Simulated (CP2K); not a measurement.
**PM6 run of C2H5Al (AlH2(vinyl))**

Aim: the vertical singlet–triplet gap of C2H5Al (AlH2(vinyl)) at PM6, from 2 runs. 

The results are computed with CP2K 2026.2.

2 further runs of the same task are left out: 1 that didn't finish, 1 set aside as unsound or not needed.

### 1 Starting point

C2H5Al has 8 atoms, charge 0, and is taken as a singlet. As SMILES, `[H][Al]([H])[CH]=C`. Geometry: a GFN2-xTB relaxation, a rough one for these elements and not checked as a minimum.

Bond lengths: Al1–C4 1.981 Å, C4–C5 1.340 Å, Al1–H2 1.551 Å, Al1–H3 1.551 Å, C4–H6 1.097 Å, C5–H7 1.082 Å, C5–H8 1.084 Å. Angles: Al1–C4–C5 123.2°, Al1–C4–H6 122.3°, C5–C4–H6 114.5°, H2–Al1–C4 123.4°, H3–Al1–C4 123.4°, C4–C5–H7 121.7°, C4–C5–H8 123.3°, H2–Al1–H3 113.2°, H7–C5–H8 115.0°.

### 2 Energy and forces at PM6

job.inp

```
&GLOBAL
  PROJECT job
  RUN_TYPE ENERGY_FORCE
  PRINT_LEVEL MEDIUM
&END GLOBAL

&FORCE_EVAL
  METHOD QS
  &DFT
    CHARGE 0
    MULTIPLICITY 1
    &QS
      METHOD PM6
      EPS_DEFAULT 1.0E-10
      &SE
        &COULOMB
          CUTOFF [angstrom] 50
          RC_RANGE [angstrom] 0
        &END COULOMB
        &EXCHANGE
          CUTOFF [angstrom] 50
          RC_RANGE [angstrom] 0
        &END EXCHANGE
      &END SE
    &END QS
    &POISSON
      PERIODIC NONE
      POISSON_SOLVER ANALYTIC
    &END POISSON
    &SCF
      SCF_GUESS ATOMIC
      EPS_SCF 1.0E-07
      MAX_SCF 40
      &OT ON
        MINIMIZER DIIS
        PRECONDITIONER FULL_ALL
      &END OT
      &OUTER_SCF
        EPS_SCF 1.0E-07
        MAX_SCF 5
      &END OUTER_SCF
    &END SCF
    &PRINT
      &MOMENTS
        PERIODIC F
        REFERENCE COM
        MAX_MOMENT 1
      &END MOMENTS
      &MO_CUBES
        NLUMO 5
        NHOMO -1
        WRITE_CUBE F
      &END MO_CUBES
      &HIRSHFELD OFF
      &END HIRSHFELD
    &END PRINT
  &END DFT
  &SUBSYS
    &CELL
      ABC [angstrom] 15.5 16.6 15
      PERIODIC NONE
    &END CELL
    &COORD
      Al     0.757880     1.243210    -0.412700
      H      2.305620     1.330790    -0.372710
      H      0.067510     2.631930    -0.426090
      C     -0.236320    -0.470400    -0.432500
      C     -0.683170    -1.072300     0.678100
      H     -0.464670    -1.005660    -1.362180
      H     -0.522550    -0.646370     1.659470
      H     -1.224290    -2.011190     0.668610
    &END COORD
    &TOPOLOGY
      &CENTER_COORDINATES
      &END CENTER_COORDINATES
    &END TOPOLOGY
  &END SUBSYS
  &PRINT
    &FORCES ON
    &END FORCES
  &END PRINT
&END FORCE_EVAL
```

On the command line:

```console
$ OMP_NUM_THREADS=1 cp2k.psmp -i job.inp > job.out 2>&1
```

The log of the run:

```text
CP2K| version string:                                       CP2K version 2026.2
[...]
 GLOBAL| Method name                                                        CP2K
[...]
 GLOBAL| Run type                                                   ENERGY_FORCE
[...]
                             - Atoms:                                          8
[...]
                             - Spherical basis functions:                     22
[...]
 Number of electrons:                                                         16
[...]
     1 OT DIIS     0.15E+00    0.0     0.37732166        -9.3783501395 -9.38E+00
[...]
     7 OT DIIS     0.15E+00    0.0     0.00000006       -13.2614214413 -1.93E-12
  *** SCF run converged in     7 steps ***
  Core-core repulsion energy [eV]:                            662.75994791982498
  Core Hamiltonian energy [eV]:                              -568.67570455919486
  Two-electron integral energy [eV]:                         -909.89174536560552
  Electronic energy [eV]:                                   -1023.62157724199767
  Total energy [eV]:                                         -360.86162932217258
  Atomic reference energy [eV]:                               364.26475164592205
  Heat of formation [kcal/mol]:                                78.47787134241476
[...]
 SE_DIPOLE| Moment [Debye]         -0.05635647      -0.07172666       0.13179241
 SE_DIPOLE| Derivative [a.u.]       0.00000000       0.00000000       0.00000000
 *** WARNING in qs_scf_post_se.F:140 :: Printing of MO cube files not ***
 *** implemented for Semi-Empirical method.                           ***
 ENERGY| Total FORCE_EVAL ( QS ) energy [hartree]            -13.261421441277829
 FORCES| Atomic forces [hartree/bohr]
 FORCES|   Atom     x               y               z               |f|
 FORCES|      1 -1.46460384E-02 -2.51169358E-02 -5.92997701E-05   2.90752545E-02
 FORCES|      2  8.79549684E-03 -7.73518724E-03 -1.05672722E-04   1.17134561E-02
 FORCES|      3 -1.10083582E-02  3.71380243E-03 -5.16117052E-04   1.16293876E-02
 FORCES|      4 -4.20279595E-03 -5.34948034E-03  1.15826001E-02   1.34326862E-02
 FORCES|      5  1.43570906E-02  2.29430889E-02 -9.99298977E-03   2.88508444E-02
 FORCES|      6  8.38110335E-03  1.36421193E-02 -4.51313293E-03   1.66348634E-02
 FORCES|      7 -3.07017903E-03 -4.76117682E-03  2.82177980E-03   6.32907934E-03
 FORCES|      8  1.39368083E-03  2.66376963E-03  7.82832348E-04   3.10658034E-03
 FORCES| Sum    -1.28369537E-16  2.22044605E-16  2.84494650E-16
 FORCES| Total atomic force                                       3.83040142E-16
[...]
```

It took 0.58 s on 1 thread of Arm Neoverse V1, shared host.

### 3 The triplet, same level

job.inp

```
&GLOBAL
   PROJECT_NAME job
   RUN_TYPE ENERGY_FORCE
   PRINT_LEVEL MEDIUM
&END GLOBAL

&FORCE_EVAL
   METHOD Quickstep
   &DFT
      MULTIPLICITY 3
      UKS T
      &QS
         METHOD PM6
         EPS_DEFAULT 1.0E-10
         &SE
            &COULOMB
               CUTOFF [angstrom] 50
               RC_RANGE [angstrom] 0
            &END COULOMB
            &EXCHANGE
               CUTOFF [angstrom] 50
               RC_RANGE [angstrom] 0
            &END EXCHANGE
         &END SE
      &END QS
      &POISSON
         PERIODIC NONE
         POISSON_SOLVER ANALYTIC
      &END POISSON
      &SCF
         SCF_GUESS ATOMIC
         EPS_SCF 1.0E-07
         MAX_SCF 40
         &OT
            MINIMIZER CG
            PRECONDITIONER FULL_ALL
         &END OT
         &OUTER_SCF
            EPS_SCF 1.0E-07
            MAX_SCF 10
         &END OUTER_SCF
      &END SCF
      &PRINT
         &MOMENTS
            PERIODIC F
            REFERENCE COM
            MAX_MOMENT 1
         &END MOMENTS
         &MO_CUBES
            NLUMO 1
            NHOMO -1
            WRITE_CUBE F
         &END MO_CUBES
         &HIRSHFELD OFF
         &END HIRSHFELD
      &END PRINT
   &END DFT
   # atoms, cell and kinds
   &SUBSYS
      # box in angstrom
      &CELL
         ABC 15.5 16.6 15
         PERIODIC NONE
      &END CELL
      &COORD
         Al     0.757880     1.243210    -0.412700
         H      2.305620     1.330790    -0.372710
         H      0.067510     2.631930    -0.426090
         C     -0.236320    -0.470400    -0.432500
         C     -0.683170    -1.072300     0.678100
         H     -0.464670    -1.005660    -1.362180
         H     -0.522550    -0.646370     1.659470
         H     -1.224290    -2.011190     0.668610
      &END COORD
      &TOPOLOGY
         &CENTER_COORDINATES
         &END CENTER_COORDINATES
      &END TOPOLOGY
   &END SUBSYS
   # extra output
   &PRINT
      &FORCES ON
      &END FORCES
   &END PRINT
&END FORCE_EVAL
```

On the command line:

```console
$ OMP_NUM_THREADS=1 cp2k.psmp job.inp > job.out
```

The log of the run:

```text
CP2K| version string:                                       CP2K version 2026.2
[...]
 GLOBAL| Method name                                                        CP2K
[...]
 GLOBAL| Run type                                                   ENERGY_FORCE
[...]
                             - Atoms:                                          8
[...]
                             - Spherical basis functions:                     22
[...]
 Number of electrons:                                                          9
[...]
     1 OT CG       0.15E+00    0.0     0.18044819        -9.4650823543 -9.47E+00
[...]
     9 OT CG       0.11E+01    0.0     0.00000010       -13.1685809846 -1.17E-11
  *** SCF run converged in     9 steps ***
  Core-core repulsion energy [eV]:                            662.75994791982498
  Core Hamiltonian energy [eV]:                              -564.87689950451420
  Two-electron integral energy [eV]:                         -912.43672086934851
  Electronic energy [eV]:                                   -1021.09525993918828
  Total energy [eV]:                                         -358.33531201936341
  Atomic reference energy [eV]:                               364.26475164592205
  Heat of formation [kcal/mol]:                               136.73613695819176
[...]
 SE_DIPOLE| Moment [Debye]         -0.00293655      -0.00780268       0.00319935
 SE_DIPOLE| Derivative [a.u.]       0.00000000       0.00000000       0.00000000
 *** WARNING in qs_scf_post_se.F:140 :: Printing of MO cube files not ***
 *** implemented for Semi-Empirical method.                           ***
 ENERGY| Total FORCE_EVAL ( QS ) energy [hartree]            -13.168580984648280
 FORCES| Atomic forces [hartree/bohr]
 FORCES|   Atom     x               y               z               |f|
 FORCES|      1 -1.29775127E-02 -2.25677782E-02 -1.44130347E-03   2.60729324E-02
 FORCES|      2  8.89225649E-03 -7.81519219E-03  6.27032312E-06   1.18384751E-02
 FORCES|      3 -1.11733394E-02  3.74078892E-03 -3.75285362E-04   1.17888869E-02
 FORCES|      4  4.98912950E-02  6.72184896E-02 -1.23530029E-01   1.49221763E-01
 FORCES|      5 -4.13723291E-02 -5.24240046E-02  1.26039684E-01   1.42639223E-01
 FORCES|      6  8.34822442E-03  1.38422476E-02 -4.06926087E-03   1.66691198E-02
 FORCES|      7 -2.94215470E-03 -4.35761240E-03  2.93461831E-03   6.02138230E-03
 FORCES|      8  1.33356002E-03  2.36306130E-03  4.35305641E-04   2.74807788E-03
 FORCES| Sum    -3.12250226E-17  6.93889390E-17 -6.93889390E-17
 FORCES| Total atomic force                                       1.02978890E-16
[...]
```

Wall time 1.9 s (1 thread of Arm Neoverse V1, shared host).

### 4 Results

Level: PM6.

| quantity | value |
| --- | --- |
| singlet: total energy | -13.26142 Eh |
| singlet: dipole moment | 0.16 D |
| singlet: heat of formation at this unrelaxed shape | 78.5 kcal/mol |
| singlet: largest force on an atom | 1.495 eV/Å |
| triplet: total energy | -13.16858 Eh |
| triplet: dipole moment | 0.01 D |
| triplet: heat of formation at this unrelaxed shape | 136.7 kcal/mol |
| triplet: largest force on an atom | 7.673 eV/Å |
| vertical energy of the triplet above the singlet | 2.526 eV |

What this shows: At this shape the triplet lies 2.53 eV (244 kJ/mol) above the singlet. The largest force (singlet) is 1.50 eV/Å: the shape isn't a stationary point for this species at this level.
